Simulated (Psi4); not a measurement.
**C2H3Si (SMILES [C]#C[SiH3]), run twice**

Wanted: energy and gradient of C2H3Si, UBHLYP/def2-TZVP.

The results are computed with Psi4 1.11.

4 further runs of the same task are left out: 2 that didn't finish, 2 set aside as unsound or not needed.

**1. The structure to begin with**

C2H3Si has 6 atoms, charge 0, and is taken as a doublet. SMILES: `[C]#C[SiH3]`. One bond was lengthened or shortened from a relaxed shape.

Bond lengths: C1–C2 1.575 Å, C2–Si3 1.827 Å, Si3–H4 1.482 Å, Si3–H5 1.482 Å, Si3–H6 1.482 Å. Angles: C1–C2–Si3 179.9°, C2–Si3–H4 108.8°, C2–Si3–H5 108.8°, C2–Si3–H6 108.8°, H4–Si3–H5 110.1°, H4–Si3–H6 110.1°, H5–Si3–H6 110.1°.

**2. First attempt**

run.py reads:

```python
import psi4

psi4.set_memory(1600000000)
psi4.set_num_threads(1)
psi4.set_output_file('run.log', False)

mol = psi4.geometry("""
0 2
C      1.260579    -2.228596     1.226089
C      0.563900    -0.994100     0.538900
Si    -0.246300     0.437400    -0.257000
H     -1.451000    -0.035700    -0.979200
H      0.706200     1.059100    -1.207200
H     -0.630600     1.412800     0.790800
symmetry c1
""")

psi4.set_options({
    'reference': 'uks',
    'puream': True,
    'e_convergence': 1e-09,
    'd_convergence': 1e-06,
    'scf_type': 'pk',
    'dft_radial_points': 99,
    'dft_spherical_points': 590,
    'maxiter': 100,
    'mom_start': 5,
})

e = psi4.gradient("bhhlyp/def2-TZVP", molecule=mol)
print('gradient / Eh bohr^-1')
print(e.np.round(6))
```

On the command line:

```console
python run.py
```

run.log:

```text
h
    h
    h

    -----------------------------------------------------------------------

    Memory:     1.5 GiB
    Threads:    1
                ecpint, einsums, f̶o̶r̶t̶e̶, gauxc, gcp, g̶d̶m̶a̶, geometric, g̶p̶u̶_̶d̶f̶c̶c̶,
                i̶n̶t̶e̶g̶r̶a̶t̶o̶r̶x̶x̶, i̶p̶i̶, libefp, m̶d̶i̶, m̶p̶2̶d̶, m̶r̶c̶c̶, ooo,
                o̶p̶e̶n̶f̶e̶r̶m̶i̶o̶n̶p̶s̶i̶4̶, pcmsolver, p̶s̶i̶4̶f̶o̶c̶k̶c̶i̶, p̶s̶i̶x̶a̶s̶,
                p̶y̶e̶i̶n̶s̶u̶m̶s̶, r̶e̶s̶p̶, s̶i̶m̶i̶n̶t̶, s̶n̶s̶m̶p̶2̶,
                v̶2̶r̶d̶m̶_̶c̶a̶s̶s̶c̶f̶

gradient() will perform analytic gradient computation.

   => Loading Basis Set <=

    Name: DEF2-TZVP
    Role: ORBITAL
    Keyword: BASIS

         ---------------------------------------------------------
                                   SCF
                              UKS Reference
                        1 Threads,   1525 MiB Core
         ---------------------------------------------------------

  ==> Geometry <==

    Molecular point group: c1
    Full point group: C1

    Geometry (in Angstrom), charge = 0, multiplicity = 2:

[... 92 lines left out ...]
    Weights Tolerance      =       1.00E-15
[... 45 lines left out ...]
  ==> Iterations <==

                        Total Energy        Delta E     RMS |[F,P]|

   @UKS iter SAD:  -366.17100818879925   -3.66171e+02   0.00000e+00
   @UKS iter   1:  -367.15445201506213   -9.83444e-01   3.17978e-03 ADIIS/DIIS
   @UKS iter   2:  -367.11630947764797    3.81425e-02   3.76592e-03 ADIIS/DIIS
   @UKS iter   3:  -367.21259183887383   -9.62824e-02   1.39906e-03 ADIIS/DIIS
   @UKS iter   4:  -367.22906918460637   -1.64773e-02   1.47247e-04 ADIIS/DIIS
   @UKS iter   5:  -367.22949969605190   -4.30511e-04   5.66748e-05 DIIS/MOM
   @UKS iter   6:  -367.22957543660357   -7.57406e-05   2.86068e-05 DIIS/MOM
   @UKS iter   7:  -367.22962998837676   -5.45518e-05   2.29017e-05 DIIS/MOM
   @UKS iter   8:  -367.22968492863743   -5.49403e-05   2.05976e-05 DIIS/MOM
   @UKS iter   9:  -367.22973037575935   -4.54471e-05   2.06542e-05 DIIS/MOM
[... 81 lines of further cycles ...]
   @UKS iter  91:  -367.22906966719046   -4.95833e-04   4.52003e-05 DIIS/MOM
   @UKS iter  92:  -367.22906089961964    8.76757e-06   3.96307e-05 DIIS/MOM
   @UKS iter  93:  -367.22930100094095   -2.40101e-04   2.99647e-05 DIIS/MOM
   @UKS iter  94:  -367.22934871241733   -4.77115e-05   4.47401e-05 DIIS/MOM
   @UKS iter  95:  -367.22941964495203   -7.09325e-05   4.80117e-05 DIIS/MOM
   @UKS iter  96:  -367.22973048260781   -3.10838e-04   8.13603e-05 DIIS/MOM
   @UKS iter  97:  -367.22924799667896    4.82486e-04   5.46432e-05 DIIS/MOM
   @UKS iter  98:  -367.22916987747516    7.81192e-05   6.13684e-05 DIIS/MOM
   @UKS iter  99:  -367.22923247649459   -6.25990e-05   5.61686e-05 DIIS/MOM
   @UKS iter 100:  -367.22921092770048    2.15488e-05   5.56885e-05 DIIS/MOM

PsiException: Could not converge SCF iterations in 100 iterations.

  Failed to converge.
```

On the terminal:

```text
Traceback (most recent call last):
  File "run.py", line 30, in <module>
    e = psi4.gradient("bhhlyp/def2-TZVP", molecule=mol)
psi4.driver.p4util.exceptions.SCFConvergenceError: Could not converge SCF iterations in 100 iterations.
```

It took 3.4 min on 1 thread of Intel Xeon Platinum 8375C at 2.90GHz (Ice Lake), shared host; peak memory 0.7 GiB.

**3. Diagnosis**

No converged result was reached.

The log says `psi4.driver.p4util.exceptions.SCFConvergenceError: Could not converge SCF iterations in 100 iterations.`. In place of `'mom_start': 5,` the sound input has `'soscf': True,`, `'soscf_start_convergence': 0.001,`. These settings are changed for another try; the log doesn't prove which change is needed.

**4. The mended input**

run.py: that of step 2 with these lines changed.

```diff
@@ -26,3 +26,4 @@
     'maxiter': 100,
-    'mom_start': 5,
+    'soscf': True,
+    'soscf_start_convergence': 0.001,
 })
```

On the command line:

```console
python run.py
```

run.log:

```text
[...]
  Running in c1 symmetry.
[...]
  Nuclear repulsion =   70.969062437248610
[...]
  Multiplicity = 2
[...]
  Nalpha       = 15
  Nbeta        = 14
[...]
    Number of basis functions: 117
[...]
   @UKS iter   1:  -367.15445201506213   -9.83444e-01   3.17978e-03 DIIS/ADIIS
[...]
   @UKS iter  17:  -367.23085858703229   -3.28271e-10   6.06790e-08 SOKS, nmicro=conv
[...]
   @S^2 Observed:                9.373917745E-01
[...]
    Orbital Energies [Eh]
    ---------------------
    Alpha Occupied:
       1A    -67.166800     2A    -10.706517     3A    -10.667313
       4A     -5.633630     5A     -3.897927     6A     -3.896878
       7A     -3.896668     8A     -0.828332     9A     -0.674378
      10A     -0.537885    11A     -0.447184    12A     -0.442766
      13A     -0.379792    14A     -0.349793    15A     -0.327709
    Alpha Virtual:
      16A     -0.047297    17A     -0.016633    18A      0.039026
      19A      0.072745    20A      0.083801    21A      0.085712
      22A      0.152777    23A      0.183087    24A      0.185926
      25A      0.216933    26A      0.248712    27A      0.251573
[...]
  @UKS Final Energy:  -367.23085858703229
   => Energetics <=
    Nuclear Repulsion Energy =             70.9690624372486099
    One-Electron Energy =                -645.1163296576046378
    Two-Electron Energy =                 223.7009075997943910
    DFT Exchange-Correlation Energy =     -16.7844989664706006
    Empirical Dispersion Energy =           0.0000000000000000
    VV10 Nonlocal Energy =                  0.0000000000000000
    Total Energy =                       -367.2308585870322872
[...]
 Multipole Moments:
 ------------------------------------------------------------------------------------
     Multipole            Electronic (a.u.)      Nuclear  (a.u.)        Total (a.u.)
 ------------------------------------------------------------------------------------
 L = 1.  Multiply by 2.5417464519 to convert [e a0] to [Debye]
 Dipole X            :          1.5689156           -1.9964521           -0.4275364
 Dipole Y            :         -2.7930160            3.5291044            0.7360885
 Dipole Z            :          1.5623928           -1.9623605           -0.3999678
 Magnitude           :                                                    0.9405253
[...]
  -Total Gradient:
     Atom            X                  Y                   Z
    ------   -----------------  -----------------  -----------------
       1        0.079700632898    -0.141036923943     0.078415451348
       2       -0.080146835174     0.143981428987    -0.081101693716
       3        0.002362865653    -0.007349587968     0.005585694864
       4       -0.003926835191    -0.000723817165    -0.002460757441
       5        0.003742608564     0.001282073439    -0.002774390842
       6       -0.001732510653     0.003846774372     0.002335744781
[...]
```

On the terminal:

```text
gradient / Eh bohr^-1
[[ 0.079701 -0.141037  0.078415]
 [-0.080147  0.143981 -0.081102]
 [ 0.002363 -0.00735   0.005586]
 [-0.003927 -0.000724 -0.002461]
 [ 0.003743  0.001282 -0.002774]
 [-0.001733  0.003847  0.002336]]
```

Wall time 4.2 min (1 thread of Intel Xeon Platinum 8375C at 2.90GHz (Ice Lake), shared host); peak memory 0.7 GiB.

**5. Results**

At UBHLYP/def2-TZVP:

```
                          quantity          value
                      total energy  -367.23086 Eh
                     dipole moment         2.39 D
HOMO energy (highest over α and β)       -8.55 eV
 LUMO energy (lowest over α and β)       -3.47 eV
                              ⟨S²⟩          0.937
          largest force on an atom     9.444 eV/Å
```

In words: ⟨S²⟩ is 0.94 where a pure doublet has 0.75: the reference is spin-contaminated.
